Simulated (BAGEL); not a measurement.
**HF/3-21G (density fitting with qzvpp-jkfit) run of C3H2O (propiolaldehyde)**

What is the energy change on altering one bond length of C3H2O (propiolaldehyde) at HF/3-21G (density fitting with qzvpp-jkfit)? 

Program for the calculation: BAGEL 1.2.2.

3 further runs of the same task are left out: 3 that didn't finish. Runs told in other sessions of the task aren't counted.

## 1. The molecule

C3H2O has 6 atoms, charge 0, and is taken as a singlet. As SMILES, `C#CC=O`. The coordinates come from a PBE0-D4/def2-TZVP relaxation.

Bond lengths: C1–C2 1.202 Å, C2–C3 1.444 Å, C3–O4 1.202 Å, C1–H5 1.066 Å, C3–H6 1.106 Å. Angles: C1–C2–C3 177.4°, C2–C3–O4 123.9°, C2–C1–H5 178.9°, C2–C3–H6 114.4°, O4–C3–H6 121.7°.

## 2. The energy at HF/3-21G (density fitting with qzvpp-jkfit)

The input, hf.json:

```json
{ "bagel" : [

{
  "title" : "molecule",
  "basis" : "3-21g",
  "df_basis" : "qzvpp-jkfit",
  "angstrom" : "true",
  "geometry" : [
    { "atom" : "C", "xyz" : [      -0.362100,       1.068300,      -1.031800 ] },
    { "atom" : "C", "xyz" : [      -0.096200,       0.205600,      -0.238600 ] },
    { "atom" : "C", "xyz" : [       0.272800,      -0.794900,       0.734400 ] },
    { "atom" : "O", "xyz" : [      -0.319100,      -1.829900,       0.889400 ] },
    { "atom" : "H", "xyz" : [      -0.613300,       1.822400,      -1.741500 ] },
    { "atom" : "H", "xyz" : [       1.160000,      -0.535700,       1.342000 ] }
  ]
},

{ "title" : "hf" },

{ "title" : "print", "file" : "orbitals.molden", "orbitals" : "true" }

]}
```

Launch:

```bash
$ BAGEL_NUM_THREADS=1 BAGEL hf.json > hf.out
```

Log:

```text
* using 1 threads per process

  ===============================================================
  ===============================================================

  *** Geometry ***

  { "atom" : "C", "xyz" : [     -0.684270,      2.018794,     -1.949819 ] },
  { "atom" : "C", "xyz" : [     -0.181792,      0.388528,     -0.450889 ] },
  { "atom" : "C", "xyz" : [      0.515517,     -1.502143,      1.387815 ] },
  { "atom" : "O", "xyz" : [     -0.603012,     -3.458010,      1.680722 ] },
  { "atom" : "H", "xyz" : [     -1.158969,      3.443837,     -3.290958 ] },
  { "atom" : "H", "xyz" : [      2.192082,     -1.012326,      2.536012 ] },

  Number of auxiliary basis functions:      338

  Since a DF basis is specified, we compute 2- and 3-index integrals:
    o Being stored without compression. Storage requirement is 0.004 GB

  Number of basis functions:       40
  Number of electrons      :       28

    * METHOD: MOLECULE                             0.06

  *** RHF ***

  === Nuclear Repulsion ===
    89.2712708244

      * DIIS with orbital gradients will be used.

  === RHF iteration (3-21g) ===
      0       -188.33011954          0.03209611           0.01
      1       -188.40520899          0.02581579           0.01
      2       -188.47352984          0.00308752           0.01
      3       -188.47583906          0.00132662           0.01
      4       -188.47619466          0.00057676           0.01
      5       -188.47630569          0.00025232           0.01
      6       -188.47633338          0.00011054           0.01
      7       -188.47633851          0.00003502           0.01
      8       -188.47633911          0.00001877           0.01
      9       -188.47633925          0.00001324           0.01
     10       -188.47633934          0.00000365           0.01
     11       -188.47633935          0.00000147           0.01
     12       -188.47633935          0.00000059           0.01
     13       -188.47633935          0.00000023           0.01
     14       -188.47633935          0.00000012           0.01
     15       -188.47633935          0.00000004           0.01
     16       -188.47633935          0.00000002           0.01
     17       -188.47633935          0.00000001           0.01
    * SCF iteration converged.

    * Permanent dipole moment:
           (   -0.436790,    -1.093939,     0.328886) a.u.

    * METHOD: HF                                   0.25

    * METHOD: PRINT                                0.00

  ===============================================================
```

It took 0.48 s on 1 thread of Arm Neoverse V2, shared host.

## 3. The distorted shape, same level

The input, hf.json:

```json
{ "bagel": [

{
  "title": "molecule",
  "basis": "3-21g",
  "df_basis": "qzvpp-jkfit",
  "angstrom": true,
  "geometry": [
    { "atom": "C", "xyz": [       0.348168,       2.310279,      -1.217797 ] },
    { "atom": "C", "xyz": [       0.614068,       1.447579,      -0.424597 ] },
    { "atom": "C", "xyz": [       0.983068,       0.447079,       0.548403 ] },
    { "atom": "O", "xyz": [      -0.319100,      -1.829900,       0.889400 ] },
    { "atom": "H", "xyz": [       0.096968,       3.064379,      -1.927497 ] },
    { "atom": "H", "xyz": [       1.870268,       0.706279,       1.156003 ] }
  ]
},

{
  "title": "hf"
},

{
  "title": "print",
  "file": "orbitals.molden",
  "orbitals": true
}

]}
```

Launch:

```bash
$ BAGEL_NUM_THREADS=1 BAGEL hf.json > hf.out
```

Log:

```text
* using 1 threads per process

  ===============================================================
  ===============================================================

  *** Geometry ***

  { "atom" : "C", "xyz" : [      0.657942,      4.365795,     -2.301303 ] },
  { "atom" : "C", "xyz" : [      1.160420,      2.735528,     -0.802372 ] },
  { "atom" : "C", "xyz" : [      1.857729,      0.844857,      1.036331 ] },
  { "atom" : "O", "xyz" : [     -0.603012,     -3.458010,      1.680722 ] },
  { "atom" : "H", "xyz" : [      0.183243,      5.790837,     -3.642441 ] },
  { "atom" : "H", "xyz" : [      3.534294,      1.334674,      2.184529 ] },

  Number of auxiliary basis functions:      338

  Since a DF basis is specified, we compute 2- and 3-index integrals:
    o Being stored without compression. Storage requirement is 0.004 GB

  Number of basis functions:       40
  Number of electrons      :       28

    * METHOD: MOLECULE                             0.06

  *** RHF ***

  === Nuclear Repulsion ===
    70.9149482517

      * DIIS with orbital gradients will be used.

  === RHF iteration (3-21g) ===
      0       -187.05389208          0.05441478           0.01
      1       -181.03753600          0.08547153           0.01
      2       -186.97914587          0.05489268           0.01
      3       -187.02100009          0.05337126           0.01
      4       -187.01889126          0.05346365           0.01
      5       -187.06939791          0.05272844           0.01
      6       -187.06647511          0.05361351           0.01
      7       -181.18128785          0.08209030           0.01
      8       -187.01962600          0.05368170           0.01
      9       -187.04100749          0.05401000           0.01
     10       -187.09863619          0.05025770           0.02
     11       -187.18182870          0.05178235           0.01
     12       -187.05692782          0.05455785           0.01
     13       -181.28331044          0.08712402           0.01
     14       -187.35388296          0.05004807           0.01
     15       -187.30591693          0.04988942           0.01
[... 42 lines of this table left out ...]
     58       -188.20989694          0.00000015           0.01
     59       -188.20989694          0.00000014           0.01
     60       -188.20989694          0.00000009           0.01
     61       -188.20989694          0.00000005           0.01
     62       -188.20989694          0.00000003           0.01
     63       -188.20989694          0.00000002           0.01
     64       -188.20989694          0.00000001           0.01
     65       -188.20989694          0.00000001           0.01
    * SCF iteration converged.

    * Permanent dipole moment:
           (   -0.489111,    -1.291004,     0.411170) a.u.

    * METHOD: HF                                   0.72

    * METHOD: PRINT                                0.00

  ===============================================================
```

It took 0.95 s on 1 thread of Arm Neoverse V2, shared host.

## 4. Summary of results

Level: HF/3-21G (density fitting with qzvpp-jkfit).

```
                                                         quantity          value
                                        first shape: total energy  -188.47634 Eh
                                       first shape: dipole moment         3.11 D
                                         first shape: HOMO energy      -11.52 eV
                                         first shape: LUMO energy        2.44 eV
                                       first shape: HOMO–LUMO gap       13.96 eV
                                    distorted shape: total energy  -188.20990 Eh
                                   distorted shape: dipole moment         3.66 D
                                     distorted shape: HOMO energy       -9.83 eV
                                     distorted shape: LUMO energy        0.58 eV
                                   distorted shape: HOMO–LUMO gap       10.41 eV
energy change with the C3–O4 bond stretched from 1.202 to 2.645 Å       7.250 eV
```

**Reading.** One bond (distorted shape) is far stretched, which a spin-restricted single reference describes badly; a broken-symmetry solution may lie lower. With the C3–O4 bond stretched from 1.202 to 2.645 Å the energy rises by 7.25 eV (167 kcal/mol). The first shape isn't relaxed at this level, so the change isn't measured from a minimum. A restricted reference can't describe the breaking bond well at this length.
